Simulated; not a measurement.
Reactions of C3H6N2O (`CNC1(O)C=N1`).

Computed with an electronic-structure code on PBE0-D4/def2-TZVP structures; ΔE is electronic, products minus reactants. CCSD(T)/CBS is the MP2 limit (def2-TZVPP, def2-QZVPP) plus CCSD(T) − MP2 in def2-TZVPP, frozen cores. This one scheme is used for every species, atoms too. Double bonds are as drawn, so ΔE can hold a change between cis and trans. Functionals use def2-TZVPP. B3LYP here is the variant with VWN-RPA as its local correlation; programs differ in this. No spin–orbit coupling; open shells (•) take unrestricted orbitals. Spin–orbit coupling would lower the free atoms: a little for C, O. One conformer a species, not always the lowest.

| reaction | ωB97X-V (eV) | B3LYP-D4 (eV) | r2SCAN-D4 (eV) | CCSD(T)/CBS(def2) (eV) |
| --- | --- | --- | --- | --- |
| `CNC1(O)C=N1` → `N/C=C(\N)C=O` | -1.70 | -2.04 | -1.96 | -1.71 |
| `CNC1(O)C=N1` → `C=N/C(O)=N\C` | -1.26 | -1.54 | -1.43 | -1.33 |
| `CNC1(O)C=N1` → `[CH2]` (triplet) + `NC1(O)C=N1` | 4.33 | 4.13 | 3.94 | 4.18 |
| `CNC1(O)C=N1` + NH₃ → `NC1(O)C=N1` + CH₃NH₂ | 0.12 | 0.11 | 0.10 | 0.12 |
| `CNC1(O)C=N1` → 3 C• + 6 H• + 2 N• + O• | 49.46 | 49.30 | 49.19 | 49.10 |
| `CNC1(O)C=N1` → `CN1CN=C1O` | -1.01 | -1.02 | -1.05 | -0.94 |
| `CNC1(O)C=N1` + `N=C(F)Cl` → `C/N=C(/F)Cl` + `NC1(O)C=N1` | -0.10 | -0.14 | -0.15 | -0.12 |
| `CNC1(O)C=N1` → `C=NC(=N)OC` | -1.14 | -1.39 | -1.27 | -1.19 |
| `CNC1(O)C=N1` → `COCN=C=N` | -0.94 | -1.26 | -1.18 | -0.91 |
| `CNC1(O)C=N1` + H₂ → `CNC1C=N1` + H₂O | -0.67 | -0.73 | -0.67 | -0.80 |

Largest T1 diagnostic: 0.016, for `N/C=C(\N)C=O`.

Wall-clock times of runs on species here (2 to 12 atoms): PBE0-D4/def2-TZVPP single point (15 runs), 0.05 to 3.3 s each on 2 to 4 threads; CCSD(T)/def2-TZVPP single point (15 runs), 0.1 s to 5 min each on 2 to 4 threads, plus one NVIDIA H100 GPU for one of the runs. They ran on various AMD EPYC and Arm Neoverse processors (where recorded). Some hosts and some GPUs were shared with other jobs. The program was a development build.
